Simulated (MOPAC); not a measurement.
# SiO2 (silicon dioxide molecule) at PM3

Aim: the vertical ionisation energy of SiO2 (silicon dioxide molecule) at PM3, from 2 runs. 

The results are computed with MOPAC 23.2.5.

4 further runs of the same task are left out: 4 set aside as unsound or not needed.

### Step 1. The system as given

The species is SiO2 (3 atoms), meant as a singlet with charge 0. As SMILES, `O=[Si]=O`. Geometry: optimised at PM3.

Bond lengths: O1–Si2 1.496 Å, Si2–O3 1.496 Å. Angles: O1–Si2–O3 180.0°.

### Step 2. The harmonic vibrations at PM3

run.mop

```
PM3 FORCE THERMO SINGLET THREADS=1 AUX(PRECISION=6)
frequencies of O2Si
O=[Si]=O
O      0.691521 +1     1.227268 +1     0.511085 +1
Si    -0.000778 +1     0.007577 +1    -0.008495 +1
O     -0.693077 +1    -1.212114 +1    -0.528076 +1
```

Launch:

```
$ mopac run.mop
```

run.out:

```text
MOPAC v23.2.5
PM3 CALCULATION RESULTS
[...]
           Empirical Formula: O2 Si  =     3 atoms
      MOLECULAR POINT GROUP   :   D*h
[...]
 DIPOLE           X         Y         Z       TOTAL
 POINT-CHG.    -0.000    -0.000     0.000     0.000
 HYBRID        -0.000     0.000     0.000     0.000
 SUM           -0.000    -0.000     0.000     0.000
          GRADIENT NORM =   0.00228
[...]
          ZERO POINT ENERGY       3.380 KCAL/MOL
[...]
 FREQUENCY           209.52         O 1 -- Si2         +50.0% ( 76.7%)      0.0%
[...]
 FREQUENCY           824.05         O 1 -- Si2         +50.0% ( 68.3%)    100.0%
[...]
 FREQUENCY          1121.46         Si2 -- O 3         +50.0% ( 80.6%)    100.0%
[...]
   TEMP. (K)   PARTITION FUNCTION   H.O.F.    ENTHALPY  HEAT CAPACITY ENTROPY
                                   KCAL/MOL   CAL/MOLE    CAL/K/MOL  CAL/K/MOL
 298.00  VIB.     0.2528D+01                   743.9086     4.5251     4.3392
         ROT.     0.4397D+03                   592.1869     1.9872    14.0816
         INT.     0.1112D+04                  1336.0954     6.5123    18.4208
         TRA.     0.4503D+27                  1480.4672     4.9680    38.1973
         TOT.                      -88.933    2816.5626    11.4803    56.6180
 200.00  VIB.     0.1655D+01                   348.2136     3.5279     2.7422
         ROT.     0.2951D+03                   397.4409     1.9872    13.2891
[...]
           FORCE CONSTANT IN CARTESIAN COORDINATES (Millidynes/A)
    ATOM   CHEMICAL       X               Y               Z
   NUMBER   SYMBOL  FORCE CONSTANT  FORCE CONSTANT  FORCE CONSTANT
      1       O        5.971395        0.098213        0.098213
      2      Si       11.083332        0.386859        0.386859
      3       O        5.971395        0.098213        0.098213
[...]
 * JOB ENDED NORMALLY *
[...]
```

Run time: 0.04 s. Hardware: 1 thread of Arm Neoverse V1, shared host.

### Step 3. The doublet cation: a single-point energy at PM3

mol.mop

```
PM3 DOUBLET 1SCF DISP CHARGE=1 AUX(PRECISION=6) THREADS=1


O      0.691521 +1     1.227268 +1     0.511085 +1
Si    -0.000778 +1     0.007577 +1    -0.008495 +1
O     -0.693077 +1    -1.212114 +1    -0.528076 +1
```

Launch:

```
$ mopac mol.mop
```

mol.out:

```text
MOPAC v23.2.5
PM3 CALCULATION RESULTS
[...]
           Empirical Formula: O2 Si  =     3 atoms
      MOLECULAR POINT GROUP   :   D*h
[...]
     SCF FIELD WAS ACHIEVED
[...]
                              SUM =        122.41488 KCAL/MOL = FINAL HEAT OF FORMATION
          TOTAL ENERGY            =       -651.02990 EV
          ELECTRONIC ENERGY       =      -1119.11577 EV
          CORE-CORE REPULSION     =        468.08588 EV
          COSMO AREA              =         84.67 SQUARE ANGSTROMS
          COSMO VOLUME            =         70.97 CUBIC ANGSTROMS
          IONIZATION POTENTIAL    =         16.721470 EV
          ALPHA SOMO LUMO (EV)    =        -17.932 -5.604
          BETA  SOMO LUMO (EV)    =        -16.721 -8.242
          NO. OF ALPHA ELECTRONS  =          8
          NO. OF BETA  ELECTRONS  =          7
          MOLECULAR WEIGHT        =         60.0843         POINT GROUP:  D*h
[...]
                             CARTESIAN COORDINATES
   1    O        0.691521000     1.227268000     0.511085000
   2   Si       -0.000778000     0.007577000    -0.008495000
   3    O       -0.693077000    -1.212114000    -0.528076000
           Empirical Formula: O2 Si  =     3 atoms
      MOLECULAR POINT GROUP   :   D*h
[...]
              NET ATOMIC CHARGES AND DIPOLE CONTRIBUTIONS
  ATOM NO.   TYPE          CHARGE      No. of ELECS.   s-Pop       p-Pop
    1          O          -0.281348        6.2813     1.84505     4.43630
    2         Si           1.562696        2.4373     0.76448     1.67283
    3          O          -0.281348        6.2813     1.84505     4.43630
 DIPOLE           X         Y         Z       TOTAL
 POINT-CHG.    -0.000    -0.000     0.000     0.000
 HYBRID        -0.000    -0.000     0.000     0.000
 SUM           -0.000    -0.000     0.000     0.000
[...]
                    (S**2)  =    0.874961
[...]
 * JOB ENDED NORMALLY *
[...]
```

Run time: 0.02 s. Hardware: 1 thread of Arm Neoverse V1, shared host.

### Step 4. Summary of results

Level: PM3.

| quantity | value |
| --- | --- |
| run 2, PM3: heat of formation | -88.9 kcal/mol |
| doublet cation: total energy | -23.92491 Eh |
| doublet cation: HOMO energy (over α and β) | -16.72 eV |
| doublet cation: LUMO energy (over α and β) | -8.24 eV |
| doublet cation: heat of formation | 122.4 kcal/mol |
| doublet cation: ⟨S²⟩ | 0.875 |
| vertical ionisation energy (to the doublet cation) | 9.165 eV |

Removing an electron at fixed nuclei costs 9.16 eV (884 kJ/mol). ⟨S²⟩ (doublet cation) is 0.87 where a pure doublet has 0.75: the reference is spin-contaminated.
